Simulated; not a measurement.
Antifluorite Na2Se was calculated with revPBE (plane waves, PAW).

Settings: plane-wave cutoff 520 eV, 8×8×8 k mesh, Fermi–Dirac smearing 0.01 eV, scalar-relativistic PAW data made under PBE.

The cell is scaled about its equilibrium volume:

| V (Å³/atom) | P (GPa) | direct gap at Γ (eV) |
|---|---|---|
| 26.321 | 1.51 | 2.237 |
| 26.881 | 0.95 | 2.180 |
| 27.441 | 0.45 | 2.125 |
| 28.001 | 0.00 | 2.073 |
| 28.561 | -0.41 | 2.023 |
| 29.121 | -0.78 | 1.975 |
| 29.681 | -1.11 | 1.929 |

A straight line through the gaps at Γ against ln V gives a volume deformation potential dE_g(Γ)/d ln V of -2.6 eV: the gap at Γ widens under compression.

Note: the volume lies 6 % above that of the published cell.

Spin–orbit coupling is not included.

The program is a first-principles code.
